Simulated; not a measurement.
## Nudged elastic band run: CH₆B

input.yaml

```yaml
crystal:
  periodic: [false, false, false]
  atoms:
    - { symbol: B, position_ang: [0.002474, -0.000621, -0.504017] }
    - { symbol: H, position_ang: [-0.00336, 0.000474, 0.700146] }
    - { symbol: H, position_ang: [1.047765, -0.001124, -1.103173] }
    - { symbol: H, position_ang: [-1.037062, -0.00133, -1.113051] }
    - { symbol: C, position_ang: [-0.002261, 0.000602, 3.697167] }
    - { symbol: H, position_ang: [-0.591711, -0.917073, 3.708124] }
    - { symbol: H, position_ang: [1.086555, -0.050765, 3.657901] }
    - { symbol: H, position_ang: [-0.5023, 0.969738, 3.718401] }
magnetization:
  spin_polarized: true
  initial_magnetization: 1
basis:
  gaussian: { orbitals: def2-SVP }
hamiltonian:
  xc: b3lyp
  dispersion: d4
neb:
  order_check: false
  images: 9
  f_tol: 0.05
  max_iterations: 33
  final_atoms:
    - { symbol: B, position_ang: [0.02082418, -0.11802348, 0.10471869] }
    - { symbol: H, position_ang: [0.19157539, -0.74908387, 1.62399291] }
    - { symbol: H, position_ang: [0.94308227, 0.64370864, -0.00772763] }
    - { symbol: H, position_ang: [-1.15650336, 0.09511573, -0.00471581] }
    - { symbol: C, position_ang: [0.03251429, -0.09865969, 2.54456124] }
    - { symbol: H, position_ang: [-0.7495926, -0.60409509, 3.12613002] }
    - { symbol: H, position_ang: [0.99367383, -0.09308993, 3.07461577] }
    - { symbol: H, position_ang: [-0.275474, 0.9240287, 2.29992281] }
  initial_path:
    images:
      - { positions_ang: [[0.002474, -0.000621, -0.504017], [-0.00336, 0.000474, 0.700146], [1.047765, -0.001124, -1.103173], [-1.037062, -0.00133, -1.113051], [-0.002261, 0.000602, 3.697167], [-0.591711, -0.917073, 3.708124], [1.086555, -0.050765, 3.657901], [-0.5023, 0.969738, 3.718401]] }
      - { positions_ang: [[0.00192735, -0.00047875, -0.40321364], [-0.00269304, 0.00038098, 0.84811675], [1.0442408, -0.00087421, -1.00157194], [-1.03582079, -0.00103945, -1.00940735], [-0.00176801, 0.00046745, 3.52773355], [-0.58637578, -0.90977686, 3.61060757], [1.07833684, -0.05051012, 3.57038621], [-0.49774736, 0.96173196, 3.61884685]] }
      - { positions_ang: [[0.00138069, -0.0003365, -0.30241029], [-0.00202609, 0.00028796, 0.9960875], [1.04071661, -0.00062442, -0.89997088], [-1.03457958, -0.0007489, -0.90576369], [-0.00127502, 0.0003329, 3.35830009], [-0.58104056, -0.90248072, 3.51309115], [1.07011868, -0.05025523, 3.48287142], [-0.49319472, 0.95372592, 3.51929269]] }
      - { positions_ang: [[0.00083404, -0.00019426, -0.20160693], [-0.00135913, 0.00019494, 1.14405825], [1.03719241, -0.00037463, -0.79836982], [-1.03333838, -0.00045834, -0.80212004], [-0.00078203, 0.00019834, 3.18886664], [-0.57570534, -0.89518457, 3.41557472], [1.06190052, -0.05000035, 3.39535664], [-0.48864208, 0.94571988, 3.41973854]] }
      - { positions_ang: [[0.00028739, -5.201e-05, -0.10080358], [-0.00069218, 0.00010191, 1.292029], [1.03366821, -0.00012484, -0.69676876], [-1.03209717, -0.00016779, -0.69847638], [-0.00028904, 6.379e-05, 3.01943319], [-0.57037012, -0.88788843, 3.31805829], [1.05368236, -0.04974547, 3.30784185], [-0.48408945, 0.93771384, 3.32018439]] }
      - { positions_ang: [[-0.00025927, 9.024e-05, -2.2e-07], [-2.522e-05, 8.89e-06, 1.43999976], [1.03014401, 0.00012494, -0.5951677], [-1.03085596, 0.00012276, -0.59483273], [0.00020395, -7.076e-05, 2.84999973], [-0.56503491, -0.88059229, 3.22054187], [1.0454642, -0.04949059, 3.22032706], [-0.47953681, 0.9297078, 3.22063024]] }
      - { positions_ang: [[0.00395742, -0.0235325, 0.02094356], [0.0382949, -0.14980966, 1.47679839], [1.01273167, 0.12884168, -0.47767969], [-1.05598544, 0.01912135, -0.47680934], [0.00666601, -0.01978855, 2.78891203], [-0.60194644, -0.82529285, 3.2016595], [1.03510613, -0.05821045, 3.1911848], [-0.43872425, 0.92857198, 3.03648875]] }
      - { positions_ang: [[0.00817411, -0.04715525, 0.04188734], [0.07661502, -0.29962821, 1.51359702], [0.99531932, 0.25755842, -0.36019167], [-1.08111492, 0.03811995, -0.35878596], [0.01312808, -0.03950633, 2.72782434], [-0.63885798, -0.76999341, 3.18277713], [1.02474805, -0.06693032, 3.16204255], [-0.39791168, 0.92743616, 2.85234727]] }
      - { positions_ang: [[0.0123908, -0.07077799, 0.06283113], [0.11493515, -0.44944677, 1.55039565], [0.97790697, 0.38627516, -0.24270366], [-1.1062444, 0.05711854, -0.24076258], [0.01959015, -0.05922412, 2.66673664], [-0.67576952, -0.71469397, 3.16389476], [1.01438998, -0.07565019, 3.13290029], [-0.35709912, 0.92630034, 2.66820578]] }
      - { positions_ang: [[0.01660749, -0.09440074, 0.08377491], [0.15325527, -0.59926532, 1.58719428], [0.96049462, 0.5149919, -0.12521564], [-1.13137388, 0.07611713, -0.1227392], [0.02605222, -0.0789419, 2.60564894], [-0.71268106, -0.65939453, 3.14501239], [1.0040319, -0.08437006, 3.10375803], [-0.31628656, 0.92516452, 2.48406429]] }
      - { positions_ang: [[0.02082418, -0.11802348, 0.10471869], [0.19157539, -0.74908387, 1.62399291], [0.94308227, 0.64370864, -0.00772763], [-1.15650336, 0.09511573, -0.00471581], [0.03251429, -0.09865969, 2.54456124], [-0.7495926, -0.60409509, 3.12613002], [0.99367383, -0.09308993, 3.07461577], [-0.275474, 0.9240287, 2.29992281]] }
```

Command:

```bash
$ dft run input.yaml --threads 1 --pin off --max-ram 2048MiB --backend cpu --events-out ev --progress --plain --runs-dir out
```

Output, in part (warnings, iteration lines):

```
NEB end point (image 0): max|allowed force component| = 1.358e-3 eV/Å (the criterion of neb.relax_end_points is 1.000e-2)
NEB end point (image 10): max|allowed force component| = 4.306e-3 eV/Å (the criterion of neb.relax_end_points is 1.000e-2)
NEB iter   1: max|band force component| = 2.461e0 eV/Å  barrier→ = 0.5876 eV  barrier← = 0.7818 eV  Δτ_max = 0.1893 Å  (345 SCF iters)
NEB iter   2: max|band force component| = 2.008e0 eV/Å  barrier→ = 0.5311 eV  barrier← = 0.7253 eV  Δτ_max = 0.2000 Å  (269 SCF iters)
NEB iter   3: max|band force component| = 7.473e0 eV/Å  barrier→ = 0.7576 eV  barrier← = 0.9518 eV  Δτ_max = 0.1037 Å  (279 SCF iters)
NEB iter   4: max|band force component| = 1.142e0 eV/Å  barrier→ = 0.5018 eV  barrier← = 0.6960 eV  Δτ_max = 0.1947 Å  (269 SCF iters)
NEB iter   5: max|band force component| = 3.325e0 eV/Å  barrier→ = 0.5960 eV  barrier← = 0.7902 eV  Δτ_max = 0.0992 Å  (293 SCF iters)
NEB iter   6: max|band force component| = 7.693e-1 eV/Å  barrier→ = 0.4375 eV  barrier← = 0.6317 eV  Δτ_max = 0.1985 Å  (265 SCF iters)
NEB iter   7: max|band force component| = 9.600e-1 eV/Å  barrier→ = 0.3929 eV  barrier← = 0.5871 eV  Δτ_max = 0.1009 Å  (265 SCF iters)
NEB iter   8: max|band force component| = 9.360e-1 eV/Å  barrier→ = 0.3918 eV  barrier← = 0.5860 eV  Δτ_max = 0.1006 Å  (259 SCF iters)
NEB iter   9: max|band force component| = 4.880e-1 eV/Å  barrier→ = 0.3552 eV  barrier← = 0.5495 eV  CI = image 4  Δτ_max = 0.2000 Å  (262 SCF iters)
NEB iter  10: max|band force component| = 7.189e-1 eV/Å  barrier→ = 0.4095 eV  barrier← = 0.6037 eV  CI = image 4  Δτ_max = 0.1009 Å  (261 SCF iters)
NEB iter  11: max|band force component| = 2.331e0 eV/Å  barrier→ = 0.3592 eV  barrier← = 0.5534 eV  CI = image 4  Δτ_max = 0.0501 Å  (262 SCF iters)
NEB iter  12: max|band force component| = 8.220e-1 eV/Å  barrier→ = 0.3362 eV  barrier← = 0.5304 eV  CI = image 4  Δτ_max = 0.1004 Å  (259 SCF iters)
NEB iter  13: max|band force component| = 4.971e-1 eV/Å  barrier→ = 0.2747 eV  barrier← = 0.4689 eV  CI = image 4  Δτ_max = 0.1966 Å  (263 SCF iters)
NEB iter  14: max|band force component| = 1.988e0 eV/Å  barrier→ = 0.2615 eV  barrier← = 0.4557 eV  CI = image 2  Δτ_max = 0.1055 Å  (262 SCF iters)
NEB iter  15: max|band force component| = 1.517e0 eV/Å  barrier→ = 0.1364 eV  barrier← = 0.3307 eV  CI = image 2  Δτ_max = 0.2000 Å  (256 SCF iters)
NEB iter  16: max|band force component| = 1.161e0 eV/Å  barrier→ = 0.2683 eV  barrier← = 0.4625 eV  CI = image 5  Δτ_max = 0.2000 Å  (267 SCF iters)
NEB iter  17: max|band force component| = 1.412e0 eV/Å  barrier→ = 0.0247 eV  barrier← = 0.2189 eV  CI = image 2  Δτ_max = 0.2000 Å  (252 SCF iters)
NEB iter  18: max|band force component| = 9.572e-1 eV/Å  barrier→ = 0.2243 eV  barrier← = 0.4185 eV  CI = image 5  Δτ_max = 0.1021 Å  (258 SCF iters)
NEB iter  19: max|band force component| = 9.902e-1 eV/Å  barrier→ = 0.0349 eV  barrier← = 0.2292 eV  CI = image 5  Δτ_max = 0.2000 Å  (253 SCF iters)
NEB iter  20: max|band force component| = 1.972e0 eV/Å  barrier→ = 0.0954 eV  barrier← = 0.2896 eV  CI = image 2  Δτ_max = 0.1034 Å  (253 SCF iters)
NEB iter  21: max|band force component| = 1.826e0 eV/Å  barrier→ = 0.0169 eV  barrier← = 0.2111 eV  CI = image 1  Δτ_max = 0.2000 Å  (248 SCF iters)
NEB iter  22: max|band force component| = 2.634e0 eV/Å  barrier→ = 0.2681 eV  barrier← = 0.4623 eV  CI = image 3  Δτ_max = 0.1032 Å  (255 SCF iters)
NEB iter  23: max|band force component| = 1.942e0 eV/Å  barrier→ = 0.1074 eV  barrier← = 0.3016 eV  CI = image 3  Δτ_max = 0.2000 Å  (249 SCF iters)
NEB iter  24: max|band force component| = 2.842e0 eV/Å  barrier→ = 0.3068 eV  barrier← = 0.5010 eV  CI = image 2  Δτ_max = 0.1006 Å  (255 SCF iters)
NEB iter  25: max|band force component| = 2.753e0 eV/Å  barrier→ = 0.2193 eV  barrier← = 0.4135 eV  CI = image 2  Δτ_max = 0.2000 Å  (252 SCF iters)
NEB iter  26: max|band force component| = 1.604e0 eV/Å  barrier→ = 0.0252 eV  barrier← = 0.2195 eV  CI = image 1  Δτ_max = 0.0862 Å  (251 SCF iters)
NEB iter  27: max|band force component| = 1.582e0 eV/Å  barrier→ = -0.0003 eV  barrier← = 0.1939 eV  CI = image 1  Δτ_max = 0.1925 Å  (250 SCF iters)
NEB iter  28: max|band force component| = 1.487e0 eV/Å  barrier→ = -0.0050 eV  barrier← = 0.1892 eV  CI = image 1  Δτ_max = 0.2000 Å  (249 SCF iters)
NEB iter  29: max|band force component| = 4.600e-1 eV/Å  barrier→ = -0.0046 eV  barrier← = 0.1896 eV  CI = image 1  Δτ_max = 0.2000 Å  (251 SCF iters)
NEB iter  30: max|band force component| = 3.047e0 eV/Å  barrier→ = 0.1295 eV  barrier← = 0.3238 eV  CI = image 8  Δτ_max = 0.0997 Å  (247 SCF iters)
NEB iter  31: max|band force component| = 1.968e0 eV/Å  barrier→ = 0.0269 eV  barrier← = 0.2212 eV  CI = image 8  Δτ_max = 0.2000 Å  (252 SCF iters)
NEB iter  32: max|band force component| = 1.519e0 eV/Å  barrier→ = -0.0037 eV  barrier← = 0.1905 eV  CI = image 1  Δτ_max = 0.1991 Å  (256 SCF iters)
NEB iter  33: max|band force component| = 2.466e0 eV/Å  barrier→ = 0.2662 eV  barrier← = 0.4604 eV  CI = image 2  Δτ_max = 0.0999 Å  (262 SCF iters)
Error: NEB band did not converge after 33 iterations: max|band force component| = 2.47e0 eV/Å (threshold 5.0e-2); raise `neb.max_iterations` in a new run, which can start from the last band evaluated (`neb.initial_path`, with `crystal.atoms` and `neb.final_atoms` set to its first and last images), …
```

The run ended unconverged. The band didn't meet its force threshold, so its energies are provisional: the largest band force was still 2.47 eV/Å, and over the last iterations the top moved between 0.00 and 0.27 eV. Inner images lie below an end point, which means an intermediate or an end that isn't the lowest structure nearby.

Final band (atoms are numbered from 1 in the order of the input):

| image | path coordinate (Å) | energy (kcal/mol) | B1–H2 (Å) | H2–C5 (Å) |
| --- | --- | --- | --- | --- |
| 0 | 0.00 | 0.0 | 1.20 | 3.00 |
| 1 | 0.76 | 0.0 | 1.20 | 2.97 |
| 2 | 1.46 | 6.1 | 1.18 | 3.10 |
| 3 | 2.12 | -1.7 | 1.20 | 3.14 |
| 4 | 2.79 | -3.3 | 1.20 | 3.00 |
| 5 | 3.45 | -7.0 | 1.21 | 2.70 |
| 6 | 4.11 | -9.4 | 1.24 | 2.08 |
| 7 | 4.78 | -7.2 | 1.26 | 1.53 |
| 8 | 5.44 | -0.2 | 1.54 | 1.21 |
| 9 | 6.08 | -4.2 | 1.73 | 1.13 |
| 10 | 6.73 | -4.5 | 1.65 | 1.14 |

Time of the run: 13 min on 1 thread of AMD EPYC 7R43 64-Core Processor (Zen 3), on a shared host, peak memory 0.14 GiB.
